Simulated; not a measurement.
Input file:

```yaml
crystal:
  periodic: [false, false, false]
  atoms:
    - {symbol: Ge, position_ang: [0.000000, -0.044654, 0.669864]}
    - {symbol: F, position_ang: [0.000000, 0.088263, -2.606441]}
    - {symbol: H, position_ang: [0.000000, 1.554441, 0.852526]}
basis:
  gaussian: {orbitals: cc-pVDZ}
correlation: {method: fic_nevpt4_sd, electrons: outside_noble_gas, active_space: {window: {electrons: 12, orbitals: 9}, shells: [{species: F, l: s, shell: 2}, {species: F, l: p, shell: 2}, {species: Ge, l: s, shell: 4}, {species: Ge, l: p, shell: 4}, {species: H, l: s, shell: 1}]}}
```

```sh
$ dft run in.yaml --threads 1 --pin off --events-out ev --progress --plain --max-ram 2560MiB --backend cpu
```

The program prints:

```
813 factors; integrals over basis functions are off by at most 1.2e-7 eV
mean field evaluation 1: about -59185.8501 eV, gradient 4.1e1 eV
mean field evaluation 2: about -59185.8547 eV, gradient 4.1e1 eV
mean field evaluation 4: about -59188.8914 eV, gradient 9.3e0 eV
mean field evaluation 8: about -59189.3543 eV, gradient 1.2e0 eV
mean field evaluation 16: about -59189.3835 eV, gradient 9.9e-6 eV
mean field -59189.38349970 eV, -2175.1697236087 hartree, gradient 9.9e-6 eV, S^2 0.000000; 0 other end points of the search recorded, 0 dependent functions left out; unrestricted orbitals would lower it
reference -59189.38349970 eV, -2175.1697236087 hartree; 21, 21 occupied and 25, 25 virtual orbitals, 813 factors
state -59192.23256412 eV, -2175.2744247953 hartree
state -59192.23256412 eV, -2175.2744247953 hartree; corrected -59198.04552192 eV, -2175.4880470541 hartree
Total energy: -59198.04552192 eV, -2175.4880470541 hartree
Checks for a lower state left out: starts, orbital_swaps
```

Natural occupations: 1.9999 1.9999 1.9976 1.9769 1.9404 1.4862 0.5142 0.0539 0.0310.

Ran on 1 thread of AMD EPYC 7R13, shared host: 4.3 s wall, 0.37 GiB peak host memory.
